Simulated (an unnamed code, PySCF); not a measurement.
Pulling on the O1–H2 bond and 1 like it together in H2O (SMILES O) (multiplicity 1 held, fragments rigid). Energies count from the point at 0.963 Å.
Geometry at that point (charge 0, multiplicity 1):
```json
[
 {"atom": "O", "x (Å)": "-0.0006", "y (Å)": "0.1169", "z (Å)": "0.0000"},
 {"atom": "H", "x (Å)": "-0.7628", "y (Å)": "-0.4711", "z (Å)": "0.0000"},
 {"atom": "H", "x (Å)": "0.7672", "y (Å)": "-0.4639", "z (Å)": "0.0000"}
]
```

U- levels take the lowest unrestricted solution at each point, which mixes spins at long bonds. Left out are points that failed, MP2 points in a non-variational dive below the minimum, coupled-cluster points behind a sign of a changed root (a jump of the amplitudes, or a one-step jump against full CI or MRCI), small-basis points behind a change of solution, and semi-empirical points at long bonds. Curves can end on different states.

Rows in 6-31G* carry no dispersion term and start afresh at each structure (6-31G* with six Cartesian d functions). MP2/6-31G* freezes PySCF's default core.

Codes used: unnamed code (Gaussian basis) for Hartree–Fock, density functionals and correlated methods; PySCF for 6-31G* rows. Values without a source in brackets are computed.

Energies in kcal/mol.

| R (Å) | R-HF/6-31G* | U-HF/6-31G* | U-PBE/cc-pVTZ | U-B3LYP/cc-pVTZ | R-MP2/6-31G* |
|---|---|---|---|---|---|
| 0.770 | 66.0 | 66.0 | 73.5 | 69.9 | 76.1 |
| 0.866 | 10.5 | 10.5 | 15.1 | 13.3 | 15.5 |
| 0.963 | 0.0 | 0.0 | 0.0 | 0.0 | 0.0 |
| 1.059 | 12.9 | 12.9 | 7.4 | 9.1 | 7.8 |
| 1.155 | 37.5 | 37.5 | 26.0 | 29.3 | 27.1 |
| 1.300 | 83.1 | 83.1 | 61.8 | 67.7 | 64.0 |
| 1.444 | 130.3 | 116.5 | 99.1 | 107.3 | 101.5 |
| 1.685 | 203.1 | 136.3 | 154.9 | 164.4 | 155.3 |
| 1.925 | 265.4 | 141.8 | 192.7 | 196.0 | 194.5 |
| 2.214 | 326.7 | 143.5 | 213.3 | 213.5 | 221.3 |
| 2.599 | 388.8 | 144.0 | 224.3 | 222.9 | 226.8 |
| 3.081 | left out | left out | 229.2 | 226.7 | left out |

Doubts at one or more of the structures used: a restricted determinant that unrestricted orbitals would lower (R-HF/6-31G*, R-MP2/6-31G*); a spin-contaminated determinant (U-HF/6-31G*, U-PBE/cc-pVTZ, U-B3LYP/cc-pVTZ).

The unnamed code is a first-principles code.
